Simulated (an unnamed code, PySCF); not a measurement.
Species: BH, charge 0, multiplicity 1. SMILES: [BH]
Geometry: optimised at B3LYP-D3(BJ)/def2-TZVP (unnamed code).

Property: atomisation energy (electronic, to ground-state atoms), in kcal/mol. Valence correlation only, unless marked. Open shells are spin-unrestricted. No spin-orbit coupling. No relativistic terms. The coupled-cluster limit lacks core correlation, which all-electron functionals hold. Basis-set limits of correlation are two-point, X^-3; Hartree-Fock from the larger set (for Q and 5 zeta extrapolated as (X+1)exp(-9√X)).

```tsv
level	program	atomisation energy (kcal/mol)
HF/aug-cc-pVDZ	unnamed code	60.6
HF/def2-TZVPD	PySCF	61.6
TPSS-D3(BJ)/def2-TZVPD	PySCF + dftd3	84.5
TPSSh/def2-TZVPD	PySCF	84.0
```

Question: Predict the CCSD(T)/CBS(cc-pVQZ,cc-pV5Z) result (unnamed code).

Answer: 84.7 kcal/mol, so TPSSh/def2-TZVPD differs from it by -0.7 kcal/mol.
